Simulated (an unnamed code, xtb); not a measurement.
**Relative energy of two isomers of C3H2O**

Structure X: `C=C=C=O`, a singlet. Structure Y: `C#CC=O`, a singlet. Both are isolated molecules in the gas phase, relaxed with PBE0-D3(BJ)/def2-SVP.

Energies in hartree; the thermal terms are from PBE0-D3(BJ)/def2-SVP harmonic frequencies (ideal gas, rigid rotor, one conformer each, 400 K, 1 atm) and include the zero-point energy:

|  | X | Y |
| --- | --- | --- |
| E, CCSD(T)/def2-TZVPP | −190.343463 | −190.342898 |
| zero-point energy | 0.037486 | 0.037645 |
| H(400 K) − E | 0.045595 | 0.045424 |
| G(400 K) − E | 0.000215 | 0.000736 |

Q: Work out ΔE, ΔE₀, ΔH and ΔG for X → Y in kcal/mol (1 Eh = 627.51 kcal/mol) and the equilibrium ratio [Y]/[X].

A: 1. ΔE = −190.342898 − (−190.343463) = +0.000565 Eh = +0.35 kcal/mol.
2. ΔE₀ = ΔE + ΔZPE = +0.000565 + (+0.000159) Eh = +0.45 kcal/mol.
3. ΔH = ΔE + (−0.000171) Eh = +0.25 kcal/mol.
4. ΔG = ΔE + (+0.000521) Eh = +0.68 kcal/mol, so ΔS = (ΔH − ΔG)/T = −4.5 J/(mol K).
5. kT = 1.2667 mEh, so K = [Y]/[X] = exp(−ΔG/kT) = exp(−0.86) ≈ 0.42.

The two are too close for this level to say which is favoured. An error of 1 kcal/mol in ΔG would change K by a factor of 3.5. Mirror images and further conformers aren't counted.

As drawn, Y has 1 C≡C, 1 C–C in place of 2 C=C.

Other levels gave ΔE = +8.3 (GFN2-xTB); −12.4 (HF/STO-3G, GFN2-xTB geometries); +9.2 (r2SCAN-D4/def2-SVP, GFN2-xTB geometries); +7.4 (PBE0-D3(BJ)/def2-SVP); −2.4 (HF/def2-TZVPP); −0.6 (MP2/def2-TZVPP) kcal/mol. The correlated steps freeze 4 core orbitals. Programs: unnamed code, xtb 6.7.1.

Wall-clock times with 6 atoms in the input: unnamed code (10 runs), 0.46 s to 2.2 min each. They ran on one thread of AMD EPYC (Zen 3). The hosts were shared with other jobs. The unnamed code was a development build.
